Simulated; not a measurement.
Task: Name a neutral molecule of C, S and H with size of the dipole moment (B3LYP/def2-TZVPP) between 2.30 and 2.60 D and HOMO energy (PBE/def2-TZVPP) between -5.35 and -5.05 eV (PBE0-D4/def2-TZVP geometry).

Result: `CSC(C)S` (2.32 D, -5.26 eV); `CC=S` (2.44 D, -5.22 eV); `CCC=S` (2.54 D, -5.18 eV); `CCSCS` (2.36 D, -5.26 eV). Other molecules can fit too; these were computed, each in one conformer that needn't be the lowest.

B3LYP here is the variant with VWN-RPA as its local correlation; programs differ in this.

Wall times of runs on species here: PBE0-D4/def2-TZVP vibrational analysis (2 runs), 28 s to 2.3 min each. They ran on 2 to 4 threads of AMD EPYC 7B13 or Arm Neoverse V1. Shared hosts; development build.
